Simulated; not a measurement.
Task: a comparison of dispersion corrections of BFH3P, SMILES FBP, with the program's Python interface. Give the script and its output. Use (for the species named): revPBE, def2-SVP basis, multiplicity 1, D3BJ dispersion.

The script reads `bfh3p.xyz`:
```text
6

F     1.93330   -0.72250   -0.59490
B     0.82610   -0.04910    0.04240
P    -0.97720   -0.38300   -0.55390
H     1.02530    0.70600    0.92860
H    -1.32000    1.02740   -0.61410
H    -1.48750   -0.57880    0.79200
```

`bfh3p_disp.py`:
```python
import dft as az

geometry = az.Crystal.molecule_from_extxyz("bfh3p.xyz")

setup = geometry.calculation().basis(gaussian="def2-SVP")
for name in ["revpbe", "blyp"]:
    for correction in ("d3bj", "d4"):
        r = setup.functional(name, dispersion=correction).run(threads=1).report
        print(f"{name:8s} {correction:5s} total {r['free_energy_ev']:.5f} eV, of which dispersion {1000 * r['dispersion']['energy']['ev']:.2f} meV")
```

Output of `python bfh3p_disp.py`:
```text
revpbe   d3bj  total -12723.13704 eV, of which dispersion -228.84 meV
revpbe   d4    total -12723.17809 eV, of which dispersion -269.90 meV
blyp     d3bj  total -12725.14967 eV, of which dispersion -195.94 meV
blyp     d4    total -12725.14120 eV, of which dispersion -187.47 meV
```

Caveats:
- Total energies depend on the basis set; only differences at equal settings carry meaning.
- The geometry is a force-field or estimated start, not a minimum of this method, and the basis set is short of its limit. D4 holds the three-body term, and d3bj doesn't.
- Wall time of the script: 3.8 s on 1 thread of Arm Neoverse V1, on a shared host, peak memory 0.15 GiB.
